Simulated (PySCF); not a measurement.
Gas-phase reaction: Si2H6 + 2 C4H6 (cyclic) = 2 SiH + 2 C4H8 (isobutene)

Method: PySCF energies plus ideal-gas RRHO corrections (1 bar). † marks an energy on the PBE0/def2-TZVP geometry and frequencies; other levels use their own. MP2 and CCSD(T) freeze the core. 6-31G* has spherical d functions here. Open shells (unrestricted): SiH (multiplicity 2); the rest are closed-shell singlets. Spin-orbit splitting is ignored; it lowers the true energy and changes the entropy of SiH. MP2 isn't extrapolated to the basis-set limit. CCSD(T) isn't extrapolated to the basis-set limit.

```tsv
level	ΔH°(298 K), kJ
BLYP/def2-TZVP†	267
CCSD(T)/def2-SVP†	[?]
HF/6-31G*	181
MP2/def2-TZVPP†	334
PBE0/def2-TZVP	331
r2SCAN/def2-TZVP†	[?]
LDA/def2-TZVP†	[?]
```

### Question
What belongs in the gaps?

### Answer

- CCSD(T)/def2-SVP†, ΔH°(298 K), kJ: 271
- r2SCAN/def2-TZVP†, ΔH°(298 K), kJ: 328
- LDA/def2-TZVP†, ΔH°(298 K), kJ: 400
